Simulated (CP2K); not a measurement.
# revPBE-D3(BJ)/TZV2P-MOLOPT-PBE-GTH (core potential) run of C2H6Si (SMILES CC[SiH]), part 2 of 2

CP2K 2026.2. Earlier steps stand in the parts before.

## (3) The distorted shape

File calc.inp:

```
&GLOBAL
 PROJECT_NAME calc
 RUN_TYPE ENERGY
 PRINT_LEVEL MEDIUM
&END GLOBAL
&FORCE_EVAL
 METHOD Quickstep
 &DFT
  BASIS_SET_FILE_NAME BASIS_MOLOPT_UZH
  POTENTIAL_FILE_NAME POTENTIAL_UZH
  &QS
   METHOD GPW
   EPS_DEFAULT 1.0E-10
  &END QS
  ! real-space grids
  &MGRID
   CUTOFF 400
   REL_CUTOFF 50
   NGRIDS 4
  &END MGRID
  &POISSON
   PERIODIC NONE
   POISSON_SOLVER MULTIPOLE
  &END POISSON
  ! self-consistent field
  &SCF
   SCF_GUESS ATOMIC
   EPS_SCF 1.0E-06
   MAX_SCF 40
   &OT
    MINIMIZER CG
    PRECONDITIONER FULL_ALL
   &END OT
   &OUTER_SCF
    EPS_SCF 1.0E-06
    MAX_SCF 8
   &END OUTER_SCF
  &END SCF
  &XC
   &XC_FUNCTIONAL
    &PBE
     PARAMETRIZATION REVPBE
    &END PBE
   &END XC_FUNCTIONAL
   &VDW_POTENTIAL
    POTENTIAL_TYPE PAIR_POTENTIAL
    &PAIR_POTENTIAL
     TYPE DFTD3(BJ)
     PARAMETER_FILE_NAME dftd3.dat
     REFERENCE_FUNCTIONAL revPBE
     R_CUTOFF 15
    &END PAIR_POTENTIAL
   &END VDW_POTENTIAL
  &END XC
  &PRINT
   &MOMENTS
    PERIODIC F
    REFERENCE COM
    MAX_MOMENT 1
   &END MOMENTS
   &MO_CUBES
    NLUMO 1
    NHOMO -1
    WRITE_CUBE F
   &END MO_CUBES
   &HIRSHFELD OFF
   &END HIRSHFELD
  &END PRINT
 &END DFT
 ! structure
 &SUBSYS
  ! box in angstrom
  &CELL
   ABC 10 9.9 11.1
   PERIODIC NONE
  &END CELL
  &COORD
   UNIT bohr
   C     -1.7179255     0.8202829    -1.9463159
   C      0.2039260    -1.1816930    -1.1832445
   Si     2.7875350    -0.6778448     2.6431599
   H     -2.8806739     0.2108462    -3.5431344
   H     -0.7813772     2.5728149    -2.5090763
   H     -2.9742154     1.2751399    -0.3736858
   H      1.3899181    -1.7505006    -2.7808189
   H     -0.7908258    -2.9465082    -0.6308775
   H      0.7579691     0.7759215     4.1107212
  &END COORD
  &TOPOLOGY
   &CENTER_COORDINATES
   &END CENTER_COORDINATES
  &END TOPOLOGY
  &KIND C
   BASIS_SET TZV2P-MOLOPT-PBE-GTH-q4
   POTENTIAL GTH-PBE-q4
  &END KIND
  &KIND Si
   BASIS_SET TZV2P-MOLOPT-PBE-GTH-q4
   POTENTIAL GTH-PBE-q4
  &END KIND
  &KIND H
   BASIS_SET TZV2P-MOLOPT-PBE-GTH-q1
   POTENTIAL GTH-PBE-q1
  &END KIND
 &END SUBSYS
&END FORCE_EVAL
```

Command:

```sh
$ OMP_NUM_THREADS=1 cp2k.psmp -i calc.inp > calc.out 2>&1
```

What it wrote:

```text
CP2K| version string:                                       CP2K version 2026.2
 CP2K| Input file name                                                  calc.inp

 GLOBAL| Basis set file name                                    BASIS_MOLOPT_UZH
 GLOBAL| Potential file name                                       POTENTIAL_UZH
 GLOBAL| Coordinate file name                                      __STD_INPUT__
 GLOBAL| Method name                                                        CP2K
 GLOBAL| Project name                                                       calc
 GLOBAL| Run type                                                         ENERGY
 GLOBAL| FFT library                                                       FFTW3
 GLOBAL| Diagonalization library                                       ScaLAPACK
 GLOBAL| Global print level                                               MEDIUM
 GLOBAL| Total number of message passing processes                             1
 GLOBAL| Number of threads for this process                                    1
 GLOBAL| CPU model name            Intel(R) Xeon(R) Platinum 8375C CPU @ 2.90GHz

 CELL| Volume [angstrom^3]:                                          1098.900000
 CELL| Vector a [angstrom]:      10.000     0.000     0.000   |a| =    10.000000
 CELL| Vector b [angstrom]:       0.000     9.900     0.000   |b| =     9.900000
 CELL| Vector c [angstrom]:       0.000     0.000    11.100   |c| =    11.100000
 CELL| Angle (b,c), alpha [degree]:                                    90.000000
 CELL| Angle (a,c), beta  [degree]:                                    90.000000
 CELL| Angle (a,b), gamma [degree]:                                    90.000000
 CELL| Numerically orthorhombic:                                             YES
 CELL| Periodicity                                                          NONE

 GENERATE|  Preliminary Number of Bonds generated:                             0
 GENERATE|  Achieved consistency in connectivity generation.

 PW_GRID| Information for grid number                                          1
 PW_GRID| Cutoff [a.u.]                                                     25.8
 PW_GRID| spherical cutoff:                                                   NO
 PW_GRID|   Bounds   1              0      49                Points:          50
 PW_GRID|   Bounds   2              0      49                Points:          50
 PW_GRID|   Bounds   3              0      49                Points:          50
 PW_GRID| Volume element (a.u.^3)  0.5933E-01     Volume (a.u.^3)      7415.7449
 PW_GRID| Grid span                                                    HALFSPACE

 DFT| Spin restricted Kohn-Sham (RKS) calculation                            RKS
 DFT| Multiplicity                                                             1
 DFT| Number of spin states                                                    1
 DFT| Charge                                                                   0
 DFT| Self-interaction correction (SIC)                                       NO
 DFT| Cutoffs: density                                              1.000000E-10
 DFT|          gradient                                             1.000000E-10
 DFT|          tau                                                  1.000000E-10
 DFT|          cutoff_smoothing_range                               0.000000E+00
 DFT| XC density smoothing                                                  NONE
 DFT| XC derivatives                                                          PW

 FUNCTIONAL| PBE:

 vdW POTENTIAL|                                                   Pair Potential
 vdW POTENTIAL|          DFT-D3 (Version 3.1)
 vdW POTENTIAL|          Potential Form: S. Grimme et al, JCP 132: 154104 (2010)
 vdW POTENTIAL|          BJ Damping: S. Grimme et al, JCC 32: 1456 (2011)
 vdW POTENTIAL|          Cutoff Radius [Bohr]:                             28.35
 vdW POTENTIAL|          s6 Scaling Factor:                               1.0000
 vdW POTENTIAL|          a1 Damping Factor:                               0.5238
 vdW POTENTIAL|          s8 Scaling Factor:                               2.3550
 vdW POTENTIAL|          a2 Damping Factor:                               3.5016
 vdW POTENTIAL|          Cutoff for CN calculation:                   0.1000E-05

 QS| Method:                                                                 GPW
 QS| Density plane wave grid type                        NON-SPHERICAL FULLSPACE
 QS| Number of grid levels:                                                    4
 QS| Density cutoff [a.u.]:                                                200.0
 QS| Multi grid cutoff [a.u.]: 1) grid level                               200.0
 QS|                           2) grid level                                66.7
 QS|                           3) grid level                                22.2
 QS|                           4) grid level                                 7.4
 QS| Grid level progression factor:                                          3.0
 QS| Relative density cutoff [a.u.]:                                        25.0
 QS| Interaction thresholds: eps_pgf_orb:                                1.0E-05
 QS|                         eps_filter_matrix:                          0.0E+00
 QS|                         eps_core_charge:                            1.0E-12
 QS|                         eps_rho_gspace:                             1.0E-10
 QS|                         eps_rho_rspace:                             1.0E-10
 QS|                         eps_gvg_rspace:                             1.0E-05
 QS|                         eps_ppl:                                    1.0E-02
[... 150 lines left out ...]
  Step     Update method      Time    Convergence         Total energy    Change
[... 3 lines left out ...]
  Decoupling Energy:                                               0.0059069326
[... 3 lines left out ...]
  Decoupling Energy:                                               0.0003104595
[... 3 lines left out ...]
  Decoupling Energy:                                               0.0001079218
[... 3 lines left out ...]
  Decoupling Energy:                                               0.0011689431
[... 3 lines left out ...]
  Decoupling Energy:                                               0.0003828177
[... 3 lines left out ...]
  Decoupling Energy:                                               0.0001006434
[... 3 lines left out ...]
  Decoupling Energy:                                               0.0002705957
[... 3 lines left out ...]
  Decoupling Energy:                                               0.0002541127
[... 3 lines left out ...]
  Decoupling Energy:                                               0.0002751009
[... 3 lines left out ...]
  Decoupling Energy:                                               0.0002522105
[... 3 lines left out ...]
  Decoupling Energy:                                               0.0003318838
[... 3 lines left out ...]
  Decoupling Energy:                                               0.0003205670
[... 3 lines left out ...]
  Decoupling Energy:                                               0.0003044141
[... 3 lines left out ...]
  Decoupling Energy:                                               0.0003457656
[... 3 lines left out ...]
  Decoupling Energy:                                               0.0003516112
[... 3 lines left out ...]
  Decoupling Energy:                                               0.0003402360
[... 3 lines left out ...]
  Decoupling Energy:                                               0.0003534190
[... 3 lines left out ...]
  Decoupling Energy:                                               0.0003509362
[... 3 lines left out ...]
  Decoupling Energy:                                               0.0003473643
[... 3 lines left out ...]
  Decoupling Energy:                                               0.0003476746
[... 3 lines left out ...]
  Decoupling Energy:                                               0.0003482714
[... 3 lines left out ...]
  Decoupling Energy:                                               0.0003484162
[... 3 lines left out ...]
  Decoupling Energy:                                               0.0003493562
[... 3 lines left out ...]
  Decoupling Energy:                                               0.0003492622
[... 3 lines left out ...]
  Decoupling Energy:                                               0.0003488428
[... 3 lines left out ...]
  Decoupling Energy:                                               0.0003494763
[... 3 lines left out ...]
  Decoupling Energy:                                               0.0003494293
[... 3 lines left out ...]
  Decoupling Energy:                                               0.0003492004
[... 3 lines left out ...]
  Decoupling Energy:                                               0.0003494335
[... 3 lines left out ...]
  Decoupling Energy:                                               0.0003495638
[... 1 line left out ...]
  Decoupling Energy:                                               0.0003495849
    31 OT CG       0.96E-01    1.7     0.00000791       -18.8020050110 -1.60E-08
  Decoupling Energy:                                               0.0003495146
     - OT LS       0.13E+00    1.1                      -18.8020050169
  Decoupling Energy:                                               0.0003494903
    32 OT CG       0.13E+00    1.8     0.00000513       -18.8020050173 -6.22E-09
  Decoupling Energy:                                               0.0003494885
     - OT LS       0.11E+00    1.1                      -18.8020050194
  Decoupling Energy:                                               0.0003494888
    33 OT CG       0.11E+00    1.8     0.00000303       -18.8020050195 -2.23E-09
  Decoupling Energy:                                               0.0003495000
     - OT LS       0.11E+00    1.1                      -18.8020050203
  Decoupling Energy:                                               0.0003495005
    34 OT CG       0.11E+00    1.8     0.00000209       -18.8020050203 -8.09E-10
  Decoupling Energy:                                               0.0003494951
     - OT LS       0.90E-01    1.1                      -18.8020050206
  Decoupling Energy:                                               0.0003494963
    35 OT CG       0.90E-01    1.8     0.00000160       -18.8020050206 -3.05E-10
  Decoupling Energy:                                               0.0003494971
     - OT LS       0.10E+00    1.1                      -18.8020050208
  Decoupling Energy:                                               0.0003494972
    36 OT CG       0.10E+00    1.7     0.00000104       -18.8020050208 -1.98E-10
  Decoupling Energy:                                               0.0003495058
     - OT LS       0.18E+00    1.1                      -18.8020050209
  Decoupling Energy:                                               0.0003495128
    37 OT CG       0.18E+00    1.8     0.00000087       -18.8020050210 -1.53E-10

  *** SCF run converged in    37 steps ***

  Electronic density on regular grids:        -18.0000000000       -0.0000000000
  Core density on regular grids:               17.9999999982       -0.0000000018
  Total charge density on r-space grids:       -0.0000000018
  Total charge density g-space grids:          -0.0000000018

  Overlap energy of the core charge distribution:               0.00000136645207
  Self energy of the core charge distribution:                -45.35964950000895
  Core Hamiltonian energy:                                     13.26831275566473
  Hartree energy:                                              20.03250994834806
  Exchange-correlation energy:                                 -6.72823705373433
  Dispersion energy:                                           -0.01494253767382

  Total energy:                                               -18.80200502095224

  outer SCF iter =    1 RMS gradient =   0.87E-06 energy =        -18.8020050210
  outer SCF loop converged in   1 iterations or   73 steps

 !-----------------------------------------------------------------------------!
                     Mulliken Population Analysis

 #  Atom  Element  Kind  Atomic population                           Net charge
       1     C        1          3.906766                              0.093234
       2     C        1          4.016103                             -0.016103
       3     Si       2          3.665628                              0.334372
[... 5 lines of this table left out ...]
       9     H        3          1.113403                             -0.113403
 # Total charge                             18.000000                 -0.000000

 !-----------------------------------------------------------------------------!

 ELECTRIC/MAGNETIC MOMENTS
  Reference Point [Bohr]             10.48401251      9.14137317     10.73508093
  Charges
    Electronic=    -18.00000000    Core=    18.00000000    Total=    -0.00000000
  Dipoles are based on the traditional operator.
  Dipole moment [Debye]
    X= -0.3286188E+00 Y=  0.9360997E-01 Z= -0.1833827E-01  Total=      0.3421834

  Eigenvalues of the occupied subspace spin            1
 ---------------------------------------------
      -0.66573294     -0.53080903     -0.43086246     -0.37679020
      -0.35484078     -0.31683360     -0.28924318     -0.24487656
      -0.19081907
 Fermi Energy [eV] :   -5.192451

  Using OT eigensolver for additional unoccupied orbitals spin            1
  Lowest Eigenvalues of the unoccupied subspace spin            1
 -----------------------------------------------------
 OT| Eigensolver reached convergence in 219 iterations
      -0.13847095

 HOMO - LUMO gap [eV] :    1.424465

 ENERGY| Total FORCE_EVAL ( QS ) energy [hartree]            -18.802005020952244

 MEMORY| Estimated peak process memory [MiB]                                 912

 -------------------------------------------------------------------------------
 ----                             MULTIGRID INFO                            ----
 -------------------------------------------------------------------------------
 count for grid        1:          16186          cutoff [a.u.]          200.00
 count for grid        2:          17746          cutoff [a.u.]           66.67
 count for grid        3:          11551          cutoff [a.u.]           22.22
 count for grid        4:           5218          cutoff [a.u.]            7.41
 total gridlevel count  :          50701

 -------------------------------------------------------------------------------
 -                                                                             -
 -                                T I M I N G                                  -
 -                                                                             -
 -------------------------------------------------------------------------------
 SUBROUTINE                       CALLS  ASD         SELF TIME        TOTAL TIME
                                MAXIMUM       AVERAGE  MAXIMUM  AVERAGE  MAXIMUM
 CP2K                                 1  1.0    0.143    0.143  111.178  111.178
 qs_energies                          1  2.0    0.000    0.000  110.362  110.362
 scf_env_do_scf                       1  3.0    0.000    0.000  108.871  108.871
 scf_env_do_scf_inner_loop           73  4.0    0.007    0.007  107.043  107.043
 qs_ks_update_qs_env                 74  5.0    0.001    0.001   88.192   88.192
 rebuild_ks_matrix                   73  6.0    0.000    0.000   88.180   88.180
 qs_ks_build_kohn_sham_matrix        73  7.0    0.012    0.012   88.180   88.180
 qs_vxc_create                       73  8.0    0.003    0.003   69.486   69.486
 xc_rho_set_and_dset_create          73 10.0    0.744    0.744   52.859   52.859
 fft_wrap_pw1pw2                    923 10.1    0.019    0.019   47.539   47.539
 fft_wrap_pw1pw2_200                590 11.7    0.358    0.358   45.729   45.729
 xc_vxc_pw_create                    37  9.0    0.778    0.778   43.515   43.515
 xc_functional_eval                  73 11.0    0.001    0.001   32.072   32.072
 pbe_lda_eval                        73 12.0   32.071   32.071   32.071   32.071
 xc_pw_derive                       330 11.0    0.006    0.006   30.845   30.845
 -------------------------------------------------------------------------------

 -------------------------------------------------------------------------------
```

It took 1.9 min on 1 thread of Intel Xeon Platinum 8375C at 2.90GHz (Ice Lake), shared host; peak memory 0.89 GiB.

## (4) Summary of results

This closing draws on all 2 parts.

At revPBE-D3(BJ)/TZV2P-MOLOPT-PBE-GTH (core potential):

| quantity | value |
| --- | --- |
| first shape: total energy | -18.84154 Eh |
| first shape: dipole moment | 1.47 D |
| first shape: HOMO energy | -5.17 eV |
| first shape: LUMO energy | -3.24 eV |
| first shape: HOMO–LUMO gap | 1.93 eV |
| first shape: dispersion energy | -41.73 kJ/mol |
| distorted shape: total energy | -18.80201 Eh |
| distorted shape: dipole moment | 0.34 D |
| distorted shape: HOMO energy | -5.19 eV |
| distorted shape: LUMO energy | -3.77 eV |
| distorted shape: HOMO–LUMO gap | 1.42 eV |
| distorted shape: dispersion energy | -39.23 kJ/mol |
| energy change with the C2–Si3 bond stretched from 1.891 to 2.458 Å | 1.076 eV |

What this shows: With the C2–Si3 bond stretched from 1.891 to 2.458 Å the energy rises by 1.08 eV (104 kJ/mol). The first shape isn't relaxed at this level, so the change isn't measured from a minimum.
